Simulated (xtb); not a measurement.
**C4H3N2 (SMILES N#C[CH]C1C=N1) at 3 levels**

Aim: a comparison of 3 runs (GFN2-xTB, GFN0-xTB, GFN1-xTB) of C4H3N2. 

The calculation is run with xtb 6.7.1.

7 further runs of the same task are left out: 7 set aside as unsound or not needed.

## 1. The system as given

C4H3N2: 9 atoms, total charge 0, spin state doublet. As SMILES, `N#C[CH]C1C=N1`. One bond was lengthened or shortened from a relaxed shape.

Bond lengths: N1–C2 1.158 Å, C2–C3 1.370 Å, C3–C4 1.437 Å, C4–C5 1.480 Å, C4–N6 1.523 Å, C5–N6 1.242 Å, C3–H7 1.242 Å, C4–H8 1.084 Å, C5–H9 1.064 Å. Some angles: N1–C2–C3 179.4°, C2–C3–C4 121.9°, C3–C4–C5 120.4°, C3–C4–N6 118.7°, C5–C4–N6 48.8°, C4–C5–N6 67.4°, C4–N6–C5 63.8°, C2–C3–H7 118.5°, C4–C3–H7 119.6°, C3–C4–H8 117.0°.

## 2. Energy and gradient at GFN2-xTB (run 1)

input.inp reads:

```
$chrg 0
$spin 1
$end
```

coord reads:

```
$coord
      0.114347327801     -5.805380384310     -1.389700812598  n
      0.435109440195     -3.737585366960     -0.748119896026  c
      0.801111596013     -1.296550542736      0.034680253839  c
     -0.766605196977      0.741292315538     -0.837503941721  c
     -1.130471962274      3.021813802736      0.740152810684  c
      0.371444567056      3.377819307354     -1.026986780237  n
      2.553945960170     -0.851642872585      1.529563222533  h
     -2.197297948670      0.283147113883     -2.231517109335  h
     -2.010385137683      3.802875404566      2.369758134255  h
$end
```

Started as:

```bash
$ xtb --gfn 2 --input input.inp --grad --parallel 1 -- coord | tee run.log
```

What it wrote:

```text
* xtb version 6.7.1
[...]
          :  # basis functions                  27          :
[...]
          :  # electrons                        29          :
[...]
          :  Hamiltonian                  GFN2-xTB          :
[...]
          :  net charge                          0          :
          :  unpaired electrons                  1          :
[...]
   *** convergence criteria satisfied after 12 iterations ***
[...]
         ::                     SUMMARY                     ::
         :::::::::::::::::::::::::::::::::::::::::::::::::::::
         :: total energy             -15.738103299838 Eh    ::
         :: gradient norm              0.083354332655 Eh/a0 ::
         :: HOMO-LUMO gap              1.695073180274 eV    ::
         ::.................................................::
         :: SCC energy               -16.014002825411 Eh    ::
         :: -> isotropic ES            0.015037051973 Eh    ::
         :: -> anisotropic ES          0.002266379510 Eh    ::
         :: -> anisotropic XC          0.030551092664 Eh    ::
         :: -> dispersion             -0.004968940312 Eh    ::
         :: repulsion energy           0.275899525573 Eh    ::
         :: add. restraining           0.000000000000 Eh    ::
         :: total charge              -0.000000000000 e     ::
         :::::::::::::::::::::::::::::::::::::::::::::::::::::
[...]
        15        1.0000           -0.3591688              -9.7735 (HOMO)
        16                         -0.2968760              -8.0784 (LUMO)
[...]
     #   Z          covCN         q      C6AA      α(0)
     1   7 n        0.911    -0.237    26.195     7.402
     2   6 c        1.899     0.109    28.414     8.609
     3   6 c        2.815    -0.038    28.932     8.813
     4   6 c        3.791     0.057    19.638     6.311
     5   6 c        2.818     0.096    25.868     8.333
     6   7 n        1.812    -0.167    25.397     7.467
     7   1 h        0.852     0.047     2.379     2.417
     8   1 h        0.925     0.053     2.281     2.362
     9   1 h        0.927     0.081     1.973     2.196
[...]
molecular dipole:
                 x           y           z       tot (Debye)
 q only:       -0.383       1.067       0.585
   full:       -0.550       1.498       1.013       4.804
molecular quadrupole (traceless):
[...]
          | TOTAL ENERGY              -15.738103299838 Eh   |
          | GRADIENT NORM               0.083354332655 Eh/α |
          | HOMO-LUMO GAP               1.695073180274 eV   |
           -------------------------------------------------
[...]
```

Standard error:

```text
normal termination of xtb
```

Run time: 0.039 s. Hardware: 1 thread of AMD EPYC 9R14 (Zen 4), shared host.

## 3. Energy and forces at GFN0-xTB (run 2)

.CHRG reads:

```
0
```

.UHF reads:

```
1
```

mol.xyz reads:

```xyz
9

N      0.06051    -3.07208    -0.73540
C      0.23025    -1.97784    -0.39589
C      0.42393    -0.68610     0.01835
C     -0.40567     0.39228    -0.44319
C     -0.59822     1.59908     0.39167
N      0.19656     1.78746    -0.54346
H      1.35149    -0.45067     0.80941
H     -1.16276     0.14984    -1.18087
H     -1.06385     2.01240     1.25402
```

Started as:

```bash
$ xtb --gfn 0 --grad --parallel 1 -- mol.xyz > xtb.out 2> xtb.err
```

What it wrote:

```text
* xtb version 6.7.1
[...]
          :  # basis functions                  30          :
[...]
          :  # electrons                        29          :
[...]
 Zeroth order Hamiltonian       ...        0 min,  0.000 sec ( 16.186%)
[...]
         ::                     SUMMARY                     ::
         :::::::::::::::::::::::::::::::::::::::::::::::::::::
         :: total energy             -15.843595425539 Eh    ::
         :: gradient norm              0.089688264099 Eh/a0 ::
         :: HOMO-LUMO gap              2.388937193265 eV    ::
         ::.................................................::
         :: H0 energy                -15.994968043951 Eh    ::
         :: repulsion energy           0.267253438159 Eh    ::
         :: electrostat energy        -0.081036288112 Eh    ::
         :: -> Gsolv                   0.000000000000 Eh    ::
         ::    -> Gsasa                0.000000000000 Eh    ::
         ::    -> Gshift               0.000000000000 Eh    ::
         :: dispersion energy         -0.002337129204 Eh    ::
         :: short-range corr.         -0.032507402432 Eh    ::
         :: add. restraining           0.000000000000 Eh    ::
         :: total charge              -0.000000000000 e     ::
         :::::::::::::::::::::::::::::::::::::::::::::::::::::
[...]
        15        1.0000           -0.3672614              -9.9937 (HOMO)
        16                         -0.2794696              -7.6048 (LUMO)
[...]
     #   Z          covCN         q      C6AA      α(0)
     1   7 N        0.911    -0.602    35.976     8.682
     2   6 C        1.899     0.516    20.952     7.384
     3   6 C        2.815    -0.268    37.263     9.970
     4   6 C        3.791     0.277    18.393     6.182
     5   6 C        2.818     0.168    25.736     8.286
     6   7 N        1.812    -0.494    33.944     8.664
     7   1 H        0.852     0.196     1.129     1.665
     8   1 H        0.925     0.094     1.844     2.124
     9   1 H        0.927     0.114     1.659     2.014
[...]
          | TOTAL ENERGY              -15.843595425539 Eh   |
          | GRADIENT NORM               0.089688264099 Eh/α |
          | HOMO-LUMO GAP               2.388937193265 eV   |
           -------------------------------------------------
[...]
```

Standard error:

```text
normal termination of xtb
```

Wall time 0.039 s (1 thread of AMD EPYC 9R14 (Zen 4), shared host).

## 4. Energy and gradient at GFN1-xTB (run 3)

start.xyz reads:

```xyz
9

N      0.06051    -3.07208    -0.73540
C      0.23025    -1.97784    -0.39589
C      0.42393    -0.68610     0.01835
C     -0.40567     0.39228    -0.44319
C     -0.59822     1.59908     0.39167
N      0.19656     1.78746    -0.54346
H      1.35149    -0.45067     0.80941
H     -1.16276     0.14984    -1.18087
H     -1.06385     2.01240     1.25402
```

Started as:

```bash
$ xtb --gfn1 --grad -u 1 --json -P 1 -- start.xyz | tee run.log
```

What it wrote:

```text
* xtb version 6.7.1
[...]
          :  # basis functions                  30          :
[...]
          :  # electrons                        29          :
[...]
          :  Hamiltonian                  GFN1-xTB          :
[...]
          :  net charge                          0          :
          :  unpaired electrons                  1          :
[...]
   *** convergence criteria satisfied after 10 iterations ***
[...]
         ::                     SUMMARY                     ::
         :::::::::::::::::::::::::::::::::::::::::::::::::::::
         :: total energy             -16.261887247357 Eh    ::
         :: gradient norm              0.093279553547 Eh/a0 ::
         :: HOMO-LUMO gap              1.937931766287 eV    ::
         ::.................................................::
         :: SCC energy               -16.523658897202 Eh    ::
         :: -> electrostatic           0.029607382729 Eh    ::
         :: repulsion energy           0.264764487317 Eh    ::
         :: dispersion energy         -0.002992837472 Eh    ::
         :: halogen bond corr.         0.000000000000 Eh    ::
         :: add. restraining           0.000000000000 Eh    ::
         :: total charge              -0.000000000000 e     ::
         :::::::::::::::::::::::::::::::::::::::::::::::::::::
[...]
        15        1.0000           -0.3770946             -10.2613 (HOMO)
        16                         -0.3058769              -8.3233 (LUMO)
[...]
     #   Z sym  total        # sym  WBO       # sym  WBO       # sym  WBO
 ---------------------------------------------------------------------------
     1   7 N    2.927 --     2 C    2.631     3 C    0.161
     2   6 C    3.967 --     1 N    2.631     3 C    1.298
     3   6 C    3.718 --     2 C    1.298     4 C    1.177     7 H    0.943
                             1 N    0.161
     4   6 C    3.888 --     3 C    1.177     8 H    0.968     5 C    0.865
                             6 N    0.812
     5   6 C    3.927 --     6 N    2.013     9 H    0.964     4 C    0.865
     6   7 N    2.992 --     5 C    2.013     4 C    0.812
     7   1 H    1.000 --     3 C    0.943
     8   1 H    1.009 --     4 C    0.968
     9   1 H    0.997 --     5 C    0.964
 ---------------------------------------------------------------------------
[...]
          | TOTAL ENERGY              -16.261887247357 Eh   |
          | GRADIENT NORM               0.093279553547 Eh/α |
          | HOMO-LUMO GAP               1.937931766287 eV   |
           -------------------------------------------------
[...]
```

Standard error:

```text
normal termination of xtb
```

It took 0.043 s on 1 thread of AMD EPYC 9R14 (Zen 4), shared host.

## 5. All runs side by side

```tsv
run	level	energy (Eh)	dipole moment (D)	HOMO energy (eV)	LUMO energy (eV)	wall time
1	GFN2-xTB	-15.738103	4.80	-9.77	-8.08	0.039 s
2	GFN0-xTB	-15.843595	8.92	-9.99	-7.60	0.039 s
3	GFN1-xTB	-16.261887	4.96	-10.26	-8.32	0.043 s
```

## 6. Outcome

| quantity | value |
| --- | --- |
| run 3: total energy | -16.26189 Eh |
| run 3: dipole moment | 4.96 D |
| run 3: HOMO energy (partly filled) | -10.26 eV |
| run 3: LUMO energy | -8.32 eV |
| run 3: dispersion energy | -7.86 kJ/mol |
| run 3: largest force on an atom | 3.375 eV/Å |

The dipole moment (its size) runs from 4.80 D (GFN2-xTB) to 8.92 D (GFN0-xTB). Force-field and semi-empirical energies have zeros of their own, so their totals don't compare. All runs together took 0.12 s, the longest 0.043 s.
